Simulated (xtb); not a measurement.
xtb input (GFN-FF):

```bash
xtb mol.xyz --gfnff --opt tight --chrg 0 --uhf 0
```
mol.xyz:
```
7

C      0.05421122     0.70484056     0.00025981
N      0.04393301    -0.75753911     0.00046505
H     -0.93688026     1.17928349    -0.00704903
H     -0.44952413    -1.11274988     0.81056760
H     -0.43767370    -1.11306154    -0.81660260
H      0.58924350     1.06029739     0.88241211
H      0.60203622     1.05996094    -0.87414231
```

End of the output:

```
         :::::::::::::::::::::::::::::::::::::::::::::::::::::
         ::                     SUMMARY                     ::
         :::::::::::::::::::::::::::::::::::::::::::::::::::::
         :: total energy              -0.941820929080 Eh    ::
         :: gradient norm              0.000148638119 Eh/a0 ::
         ::.................................................::
         :: bond energy               -0.971600636267 Eh    ::
         :: angle energy               0.002012637269 Eh    ::
         :: torsion energy             0.000233015688 Eh    ::
         :: repulsion energy           0.048744772605 Eh    ::
         :: electrostat energy        -0.019777332642 Eh    ::
         :: dispersion energy         -0.001421928010 Eh    ::
         :: HB energy                  0.000000000000 Eh    ::
         :: XB energy                  0.000000000000 Eh    ::
         :: bonded atm energy         -0.000011457723 Eh    ::
         :: external energy            0.000000000000 Eh    ::
         :: add. restraining           0.000000000000 Eh    ::
         :: total charge               0.000000000000 e     ::
         :::::::::::::::::::::::::::::::::::::::::::::::::::::

           -------------------------------------------------
          |                Property Printout                |
           -------------------------------------------------

molecular dipole:
                 x           y           z       tot (Debye)
 q only:       -0.270       0.147      -0.002       0.781
           -------------------------------------------------
          |                Geometry Summary                 |
           -------------------------------------------------

      molecular mass/u    :       31.0571429
   center of mass at/Å    :        0.0205715      -0.0301629       0.0000847
  moments of inertia/u·Å² :        0.4845642E+01   0.2173010E+02   0.2268242E+02
rotational constants/cm⁻¹ :        0.3478926E+01   0.7757734E+00   0.7432025E+00

 * 6 selected distances

     #   Z          #   Z                                           value/Å
     1   6 C        2   7 N                                       1.4436733 (max)
     1   6 C        3   1 H                                       1.0927782
     2   7 N        4   1 H                                       1.0141309 (min)
     2   7 N        5   1 H                                       1.0146861
     1   6 C        6   1 H                                       1.0915935
     1   6 C        7   1 H                                       1.0915857

 * 3 distinct bonds (by element types)

   Z      Z             #   av. dist./Å        max./Å        min./Å
   1 H    6 C           3     1.0919858     1.0927782     1.0915857
   1 H    7 N           2     1.0144085     1.0146861     1.0141309
   6 C    7 N           1     1.4436733     1.4436733     1.4436733
Note: The following floating-point exceptions are signalling: IEEE_UNDERFLOW_FLAG IEEE_DENORMAL
normal termination of xtb

optimized geometry written to: xtbopt.xyz

           -------------------------------------------------
          | TOTAL ENERGY               -0.941820929080 Eh   |
          | GRADIENT NORM               0.000148638119 Eh/α |
           -------------------------------------------------
########################################################################
[WARNING] Runtime exception occurred
-1- gfnff_setup: Could not read topology file.
########################################################################

------------------------------------------------------------------------
------------------------------------------------------------------------
 total:
 SCF:
 ANC optimizer:
```
